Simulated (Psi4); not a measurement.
# S2F2 (SMILES FSSF) at MP2/pcseg-1 (density fitting, density fitting for correlation, sweep point 2)

Aim: the vertical ionisation energy of S2F2 at MP2/pcseg-1 (density fitting, density fitting for correlation, sweep point 2), from 2 runs. 

The results are computed with Psi4 1.11.

## (1) The molecule

S2F2 has 4 atoms, charge 0, and is taken as a singlet. As SMILES, `FSSF`. Geometry: relaxed at GFN2-xTB.

Bond lengths: F1–S2 1.695 Å, S2–S3 1.921 Å, S3–F4 1.694 Å. Angles: F1–S2–S3 106.1°, S2–S3–F4 105.9°.

## (2) The energy at MP2/pcseg-1 (density fitting, density fitting for correlation, sweep point 2)

input.dat

```
memory 1600 mb

molecule mol {
  0 1
  F     -3.41537761    -0.41893338    -1.18648344
  S     -0.86766775     1.52215550    -1.17854659
  S      1.99475710    -0.57358857    -0.41158235
  F      2.28826936    -0.52961464     2.77661239
  units au
  symmetry c1
}

set {
  puream true
  scf_type df
  num_frozen_docc 12
}

energy('mp2/pcseg-1')
```

Launch:

```bash
$ psi4 -n 1 input.dat output.dat
```

output.dat, shortened:

```text
[...]
  Running in c1 symmetry.
[...]
  Nuclear repulsion =  224.834004836040720
[...]
  Multiplicity = 1
[...]
  Nalpha       = 25
  Nbeta        = 25
[...]
    Number of basis functions: 64
[...]
   @DF-RHF iter   1:  -993.63420484760718   -4.10494e-01   6.71384e-03 DIIS/ADIIS
[...]
   @DF-RHF iter  12:  -993.73463792192172   -3.97904e-12   9.85977e-09 DIIS
[...]
    Orbital Energies [Eh]
    ---------------------
    Doubly Occupied:
       1A    -92.068063     2A    -92.067920     3A    -26.297601
       4A    -26.297486     5A     -9.079132     6A     -9.078738
       7A     -6.771570     8A     -6.771084     9A     -6.769242
      10A     -6.768834    11A     -6.766416    12A     -6.766266
      13A     -1.609883    14A     -1.606463    15A     -1.130286
      16A     -0.897079    17A     -0.727740    18A     -0.699853
      19A     -0.699211    20A     -0.680626    21A     -0.678541
      22A     -0.628188    23A     -0.522211    24A     -0.447210
      25A     -0.442059
[...]
  @DF-RHF Final Energy:  -993.73463792192172
   => Energetics <=
    Nuclear Repulsion Energy =            224.8340048360407195
    One-Electron Energy =               -1824.5938821313841345
    Two-Electron Energy =                 606.0252393734216412
    Total Energy =                       -993.7346379219217170
[...]
 Multipole Moments:
 ------------------------------------------------------------------------------------
     Multipole            Electronic (a.u.)      Nuclear  (a.u.)        Total (a.u.)
 ------------------------------------------------------------------------------------
 L = 1.  Multiply by 2.5417464519 to convert [e a0] to [Debye]
 Dipole X            :         -0.2033467            0.7175955            0.5142488
 Dipole Y            :         -0.1736005            0.6039227            0.4303222
 Dipole Z            :          0.2896746           -1.0123951           -0.7227206
 Magnitude           :                                                    0.9858773
[...]
```

Wall time 1.4 s (1 thread of AMD EPYC 9R45 (Zen 5), shared host); peak memory 0.2 GiB.

## (3) The doublet cation, same level

calc.in

```
memory 1600 mb

molecule m {
  1 2
  F     -3.41537761    -0.41893338    -1.18648344
  S     -0.86766775     1.52215550    -1.17854659
  S      1.99475710    -0.57358857    -0.41158235
  F      2.28826936    -0.52961464     2.77661239
  units au
  symmetry c1
}

set basis pcseg-1
set reference uhf
set puream true
set scf_type df
set num_frozen_docc 12
set maxiter 150

energy("mp2")
print_variables()
```

Launch:

```bash
$ psi4 calc.in calc.out -n 1
```

calc.out, shortened:

```text
[...]
  Running in c1 symmetry.
[...]
  Nuclear repulsion =  224.834004836040720
[...]
  Multiplicity = 2
[...]
  Nalpha       = 25
  Nbeta        = 24
[...]
    Number of basis functions: 64
[...]
   @DF-UHF iter   1:  -993.16576903664713    5.79415e-02   7.91282e-03 ADIIS/DIIS
[...]
   @DF-UHF iter  29:  -993.33206119444890    4.32010e-12   5.31273e-09 DIIS
[...]
   @S^2 Observed:                8.348978378E-01
[...]
    Orbital Energies [Eh]
    ---------------------
    Alpha Occupied:
       1A    -92.380490     2A    -92.380101     3A    -26.569216
       4A    -26.569137     5A     -9.387427     6A     -9.386909
       7A     -7.086180     8A     -7.085748     9A     -7.075080
      10A     -7.074320    11A     -7.073678    12A     -7.073303
      13A     -1.873230    14A     -1.869096    15A     -1.431173
      16A     -1.187990    17A     -0.998050    18A     -0.963974
      19A     -0.963148    20A     -0.940312    21A     -0.931975
      22A     -0.901254    23A     -0.797596    24A     -0.762626
      25A     -0.740667
    Alpha Virtual:
[...]
  @DF-UHF Final Energy:  -993.33206119444890
   => Energetics <=
    Nuclear Repulsion Energy =            224.8340048360407195
    One-Electron Energy =               -1810.5437262236675906
    Two-Electron Energy =                 592.3776601931779169
    Total Energy =                       -993.3320611944488974
  UHF NO Occupations:
  HONO-2 :   23  A 1.9976060
  HONO-1 :   24  A 1.9635755
[...]
 Multipole Moments:
 ------------------------------------------------------------------------------------
     Multipole            Electronic (a.u.)      Nuclear  (a.u.)        Total (a.u.)
 ------------------------------------------------------------------------------------
 L = 1.  Multiply by 2.5417464519 to convert [e a0] to [Debye]
 Dipole X            :         -0.0848069            0.7175955            0.6327886
 Dipole Y            :         -0.0752940            0.6039227            0.5286287
 Dipole Z            :          0.1231725           -1.0123951           -0.8892227
 Magnitude           :                                                    1.2126775
[...]
```

Wall time 2 s (1 thread of AMD EPYC 9R45 (Zen 5), shared host); peak memory 0.2 GiB.

## (4) Summary of results

Level: MP2/pcseg-1 (density fitting, density fitting for correlation, sweep point 2), 12 core orbitals frozen.

```
                                                                  quantity          value
                                                singlet S2F2: total energy  -994.36774 Eh
                         singlet S2F2: HOMO energy (Hartree–Fock orbitals)      -12.03 eV
                         singlet S2F2: LUMO energy (Hartree–Fock orbitals)        1.86 eV
                       singlet S2F2: HOMO–LUMO gap (Hartree–Fock orbitals)       13.89 eV
                singlet S2F2: correlation energy (12 core orbitals frozen)     -633.1 mEh
                                              doublet cation: total energy  -993.96316 Eh
doublet cation: HOMO energy (Hartree–Fock orbitals) (highest over α and β)      -18.07 eV
 doublet cation: LUMO energy (Hartree–Fock orbitals) (lowest over α and β)       -9.91 eV
              doublet cation: correlation energy (12 core orbitals frozen)     -631.1 mEh
                         doublet cation: ⟨S²⟩ of the reference determinant          0.835
                        vertical ionisation energy (to the doublet cation)      11.009 eV
```

The vertical ionisation energy comes to 11.01 eV (1062 kJ/mol).
